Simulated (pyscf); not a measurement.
Thermochemistry of product channels of `[O]=[W](=[O])=[O]` + `[SH2]` on the singlet surface, in kJ/mol, from ωB97M-D3(BJ)/def2-TZVP energies (ideal gas, 1 atm, RRHO with modes under 100 cm⁻¹ raised to 100, one conformer, R ln 2 for chiral ones without a mode under 150 cm⁻¹). Structures and frequencies: ωB97X-D3(BJ)/def2-SVP in PySCF.

| products | ΔE | ΔH(298 K) | ΔG(298 K) | ΔG(1200 K) |
|---|---|---|---|---|
| `[O]=[W](=[O])([OH])[SH]` | -346.3 | -336.2 | -296.0 | -187.2 |
| `[O]=[WH](=[O])[O][SH]` | -134.0 | -128.3 | -84.1 | +42.1 |

In the minimum found for O=WH(=O)–O–SH, the sulfur also binds to tungsten, so that the O–SH group sits side-on. The channel to it turns unfavourable between 298 and 1200 K (ΔG from -84.1 kJ/mol to +42.1 kJ/mol).

These are energies of the channels, which say nothing of barriers. Elements past Kr carry the def2 core potentials, without spin-orbit coupling.
